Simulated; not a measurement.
A barrier at the coupled-cluster level

Start structure (CH₇N₃, closed shell), relaxed at PBE0-D4/def2-TZVP:

| atom | x (Å) | y (Å) | z (Å) |
| --- | --- | --- | --- |
| H1 | -0.2270 | 0.4595 | 0.9835 |
| N2 | 0.7713 | 0.6533 | 0.8966 |
| C3 | 1.4208 | 0.2328 | -0.2049 |
| H4 | 2.4878 | 0.4858 | -0.2080 |
| N5 | 0.8431 | -0.4002 | -1.1537 |
| H6 | -1.2257 | -0.5771 | -0.5439 |
| N7 | -1.8954 | -0.3515 | 0.1948 |
| H8 | 1.2637 | 1.1444 | 1.6157 |
| H9 | 1.5050 | -0.6247 | -1.8863 |
| H10 | -2.6410 | 0.1961 | -0.2164 |
| H11 | -2.3024 | -1.2185 | 0.5225 |

The step: CH₄N₂ ([NH][CH][NH2]) + NH₃ → CH₄N₂ ([NH][CH][NH2]) + NH₃; bonds formed: H1–N7, N5–H6; bonds broken: H1–N2, H6–N7. Basis: def2-TZVPP and def2-QZVPP; cores frozen in the correlated methods. Extrapolation: Hartree–Fock as exp(−7.88 √X), correlation as X^−2.97. Energies below are by CCSD(T) at an estimated basis limit (MP2 extrapolated from triple and quadruple zeta, plus CCSD(T) − MP2 in triple zeta).

**Question.** What are the electronic barrier and the energy of the step, from the start structure to the end structure? (Judge from chemistry; the value comes from the calculation.)

**Answer.** Computed: Barrier 95.8 kJ/mol; step energy -0.1 kJ/mol (both ends alike: a degenerate step); reverse barrier, their difference, 95.9 kJ/mol. Barrier and step energy count from the start structure, the reverse barrier from the end structure.

The saddle point: One imaginary mode of 938i cm⁻¹.
```
 pair  start (Å)  saddle (Å)  end (Å)
H1–N7       2.02        1.15     1.02
N5–H6       2.16        1.47     1.02
H1–N2       1.02        1.47     2.17
H6–N7       1.02        1.15     2.02
```

Zero-point energy (harmonic, PBE0-D4): ZPE is 251.4 kJ/mol at the start and 240.1 kJ/mol at the saddle, so the barrier goes from 95.8 to 84.5 kJ/mol.

T1 diagnostic: at most 0.014. The start structure is not quite a true minimum (one mode of 71i cm⁻¹).

Labels in which every atom is bracketed show which atoms are joined, not bond orders.

For scale, one of the runs: CCSD(T)/def2-TZVPP, 222 basis functions (an equivalent command: `dft run in.yaml --threads 4`). Time: 55 s of wall clock on 4 CPU threads; the host was shared. Peak host memory: 3.7 GiB.
